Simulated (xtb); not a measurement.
# One shape, several levels: SiH3S (SMILES [SiH2]S)

Aim: a comparison of 3 runs (GFN2-xTB, GFN0-xTB, GFN1-xTB) of SiH3S. 

The calculation is run with xtb 6.7.1.

3 further runs of the same task are left out: 3 set aside as unsound or not needed.

**1. The molecule**

SiH3S has 5 atoms, charge 0, and is taken as a doublet. As SMILES, `[SiH2]S`. The coordinates come from a PBE0-D4/def2-TZVP relaxation. This is one conformer, not always the lowest.

Bond lengths: Si1–S2 2.132 Å, Si1–H3 1.492 Å, Si1–H4 1.488 Å, S2–H5 1.344 Å. Angles: Si1–S2–H5 94.7°, S2–Si1–H3 111.4°, S2–Si1–H4 105.0°, H3–Si1–H4 110.5°.

**2. Energy and forces at GFN2-xTB (run 1)**

Input file input.inp:

```
$chrg 0
$spin 1
$end
```

Input file coord:

```
$coord
     -0.181980625801     -1.311469930490     -0.584492290347  si
      0.516084204635      2.656954931224     -0.556524343702  s
     -0.178579118777     -2.375007793430      2.027676131723  h
     -2.721772537298     -1.593417068284     -1.757256323290  h
      2.660356438248      2.483667045596      0.792362164056  h
$end
```

Command:

```sh
$ xtb --json -I input.inp --gfn2 --grad -- coord | tee coord.out
```

Output:

```text
* xtb version 6.7.1
[...]
          :  # basis functions                  23          :
[...]
          :  # electrons                        13          :
[...]
          :  Hamiltonian                  GFN2-xTB          :
[...]
          :  net charge                          0          :
          :  unpaired electrons                  1          :
[...]
   *** convergence criteria satisfied after 12 iterations ***
[...]
         ::                     SUMMARY                     ::
         :::::::::::::::::::::::::::::::::::::::::::::::::::::
         :: total energy              -6.464928107821 Eh    ::
         :: gradient norm              0.029751645269 Eh/a0 ::
         :: HOMO-LUMO gap              2.891225892788 eV    ::
         ::.................................................::
         :: SCC energy                -6.497305731741 Eh    ::
         :: -> isotropic ES            0.013487151289 Eh    ::
         :: -> anisotropic ES         -0.000376451377 Eh    ::
         :: -> anisotropic XC          0.002312650555 Eh    ::
         :: -> dispersion             -0.002473312118 Eh    ::
         :: repulsion energy           0.032377623919 Eh    ::
         :: add. restraining           0.000000000000 Eh    ::
         :: total charge              -0.000000000000 e     ::
         :::::::::::::::::::::::::::::::::::::::::::::::::::::
[...]
         7        1.0000           -0.3074269              -8.3655 (HOMO)
         8                         -0.2011763              -5.4743 (LUMO)
[...]
     #   Z          covCN         q      C6AA      α(0)
     1  14          2.696     0.388   179.967    29.462
     2  16          1.798    -0.393   158.360    21.181
     3   1          0.909    -0.073     4.713     3.396
     4   1          0.911    -0.074     4.746     3.408
     5   1          0.922     0.152     1.376     1.834
[...]
     #   Z sym  total        # sym  WBO       # sym  WBO       # sym  WBO
 ---------------------------------------------------------------------------
     1  14      2.852 --     2      1.061     4      0.888     3      0.884
     2  16      2.130 --     1      1.061     5      0.957
     3   1      0.993 --     1      0.884
     4   1      0.993 --     1      0.888
     5   1      0.977 --     2      0.957
 ---------------------------------------------------------------------------
[...]
molecular dipole:
                 x           y           z       tot (Debye)
 q only:        0.348      -0.881       0.095
   full:        0.229      -0.819       0.302       2.295
molecular quadrupole (traceless):
[...]
          | TOTAL ENERGY               -6.464928107821 Eh   |
          | GRADIENT NORM               0.029751645269 Eh/α |
          | HOMO-LUMO GAP               2.891225892788 eV   |
           -------------------------------------------------
[...]
```

Standard error:

```text
normal termination of xtb
```

It took 0.021 s on 1 thread of Arm Neoverse V1, shared host.

**3. Energy and gradient at GFN0-xTB (run 2)**

Input file .CHRG:

```
0
```

Input file .UHF:

```
1
```

Input file struc.tmol:

```
$coord
     -0.181980625801     -1.311469930490     -0.584492290347  si
      0.516084204635      2.656954931224     -0.556524343702  s
     -0.178579118777     -2.375007793430      2.027676131723  h
     -2.721772537298     -1.593417068284     -1.757256323290  h
      2.660356438248      2.483667045596      0.792362164056  h
$end
```

Command:

```sh
$ xtb struc.tmol --gfn 0 --grad > struc.out 2> xtb.err
```

Output:

```text
* xtb version 6.7.1
[...]
          :  # basis functions                  26          :
[...]
          :  # electrons                        13          :
[...]
 Zeroth order Hamiltonian       ...        0 min,  0.000 sec ( 14.930%)
[...]
         ::                     SUMMARY                     ::
         :::::::::::::::::::::::::::::::::::::::::::::::::::::
         :: total energy              -6.730581685475 Eh    ::
         :: gradient norm              0.034515021109 Eh/a0 ::
         :: HOMO-LUMO gap              2.170754785501 eV    ::
         ::.................................................::
         :: H0 energy                 -6.734355251470 Eh    ::
         :: repulsion energy           0.038377754265 Eh    ::
         :: electrostat energy        -0.033758043329 Eh    ::
         :: -> Gsolv                   0.000000000000 Eh    ::
         ::    -> Gsasa                0.000000000000 Eh    ::
         ::    -> Gshift               0.000000000000 Eh    ::
         :: dispersion energy         -0.000846144941 Eh    ::
         :: short-range corr.          0.000000000000 Eh    ::
         :: add. restraining           0.000000000000 Eh    ::
         :: total charge              -0.000000000000 e     ::
         :::::::::::::::::::::::::::::::::::::::::::::::::::::
[...]
         7        1.0000           -0.3208384              -8.7305 (HOMO)
         8                         -0.2410646              -6.5597 (LUMO)
[...]
     #   Z          covCN         q      C6AA      α(0)
     1  14          2.696     0.425   202.988    30.545
     2  16          1.798    -0.238   148.569    20.552
     3   1          0.909    -0.120     6.326     3.934
     4   1          0.911    -0.115     6.105     3.865
     5   1          0.922     0.048     2.343     2.394
[...]
     #   Z sym  total        # sym  WBO       # sym  WBO       # sym  WBO
 ---------------------------------------------------------------------------
     1  14      3.066 --     2      1.192     3      0.912     4      0.911
     2  16      2.161 --     1      1.192     5      0.918
     3   1      0.952 --     1      0.912
     4   1      0.949 --     1      0.911
     5   1      0.970 --     2      0.918
 ---------------------------------------------------------------------------
[...]
          | TOTAL ENERGY               -6.730581685475 Eh   |
          | GRADIENT NORM               0.034515021109 Eh/α |
          | HOMO-LUMO GAP               2.170754785501 eV   |
           -------------------------------------------------
[...]
```

Standard error:

```text
normal termination of xtb
```

It took 0.021 s on 1 thread of Arm Neoverse V1, shared host.

**4. Energy and forces at GFN1-xTB (run 3)**

.CHRG is that of step 3.

.UHF is that of step 3.

Input file start.xyz:

```xyz
5
H3SSi
Si    -0.096300    -0.694000    -0.309300
S      0.273100     1.406000    -0.294500
H     -0.094500    -1.256800     1.073000
H     -1.440300    -0.843200    -0.929900
H      1.407800     1.314300     0.419300
```

Command:

```sh
$ xtb start.xyz --json --grad --gfn 1 -P 1 | tee run.log
```

Output:

```text
* xtb version 6.7.1
[...]
          :  # basis functions                  26          :
[...]
          :  # electrons                        13          :
[...]
          :  Hamiltonian                  GFN1-xTB          :
[...]
          :  net charge                          0          :
          :  unpaired electrons                  1          :
[...]
   *** convergence criteria satisfied after 10 iterations ***
[...]
         ::                     SUMMARY                     ::
         :::::::::::::::::::::::::::::::::::::::::::::::::::::
         :: total energy              -7.128250418345 Eh    ::
         :: gradient norm              0.025574496600 Eh/a0 ::
         :: HOMO-LUMO gap              3.239928547894 eV    ::
         ::.................................................::
         :: SCC energy                -7.161694173878 Eh    ::
         :: -> electrostatic           0.005279496337 Eh    ::
         :: repulsion energy           0.034756602949 Eh    ::
         :: dispersion energy         -0.001312847416 Eh    ::
         :: halogen bond corr.         0.000000000000 Eh    ::
         :: add. restraining           0.000000000000 Eh    ::
         :: total charge               0.000000000000 e     ::
         :::::::::::::::::::::::::::::::::::::::::::::::::::::
[...]
         7        1.0000           -0.3165325              -8.6133 (HOMO)
         8                         -0.1974673              -5.3734 (LUMO)
[...]
     #   Z sym  total        # sym  WBO       # sym  WBO       # sym  WBO
 ---------------------------------------------------------------------------
     1  14      3.398 --     2      1.426     4      0.951     3      0.950
     2  16      2.394 --     1      1.426     5      0.914
     3   1      1.007 --     1      0.950
     4   1      1.006 --     1      0.951
     5   1      0.990 --     2      0.914
 ---------------------------------------------------------------------------
[...]
          | TOTAL ENERGY               -7.128250418345 Eh   |
          | GRADIENT NORM               0.025574496600 Eh/α |
          | HOMO-LUMO GAP               3.239928547894 eV   |
           -------------------------------------------------
[...]
```

Standard error:

```text
normal termination of xtb
```

It took 0.017 s on 1 thread of Arm Neoverse V1, shared host.

**5. Overview of the runs**

```tsv
run	level	energy (Eh)	dipole moment (D)	HOMO energy (eV)	LUMO energy (eV)	wall time
1	GFN2-xTB	-6.464928	2.29	-8.37	-5.47	0.021 s
2	GFN0-xTB	-6.730582	2.86	-8.73	-6.56	0.021 s
3	GFN1-xTB	-7.128250	1.32	-8.61	-5.37	0.017 s
```

**6. What came out**

| quantity | value |
| --- | --- |
| run 3: total energy | -7.12825 Eh |
| run 3: dipole moment | 1.32 D |
| run 3: HOMO energy (partly filled) | -8.61 eV |
| run 3: LUMO energy | -5.37 eV |
| run 3: dispersion energy | -3.45 kJ/mol |
| run 3: largest force on an atom | 0.882 eV/Å |

The dipole moment (its size) runs from 1.32 D (GFN1-xTB) to 2.86 D (GFN0-xTB). Force-field and semi-empirical energies have zeros of their own, so their totals don't compare. All runs together took 0.059 s, the longest 0.021 s.
